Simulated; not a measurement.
Results of PBEsol+SOC (PAW) for chalcopyrite CdSnP₂.

Numerical settings: plane-wave cutoff 520 eV, 8×8×8 k mesh, Fermi–Dirac smearing 0.01 eV, PAW data made under PBE.

A third-order Birch–Murnaghan fit to the energies gives V0 = 25.022 Å³/atom, B0 = 65.1 GPa, B′ = 4.7.

```
V (Å³/atom)     P (GPa)
-----------  ----------
24.027       (withheld)
24.527       (withheld)
25.028           -0.016
25.528           -1.245
26.029       (withheld)
```

### Question
Estimate the withheld pressures from this fit; the answers are the runs' own values.

### Answer

- 24.027, P (GPa): 2.904
- 24.527, P (GPa): 1.361
- 26.029, P (GPa): -2.342

The formula P = (3/2) B0 (x^(7/3) − x^(5/3)) [1 + (3/4)(B′ − 4)(x^(2/3) − 1)] with x = V0/V meets the computed pressures within 0.01 GPa when these rounded values are put in.

Shape and atoms are relaxed at each volume.

Note: the relaxation could not lower the start's symmetry, so the cell can be a saddle point above a distorted one; the bulk modulus comes from volumes at which shape and atoms were relaxed.

The result took roughly 3 core-hours.
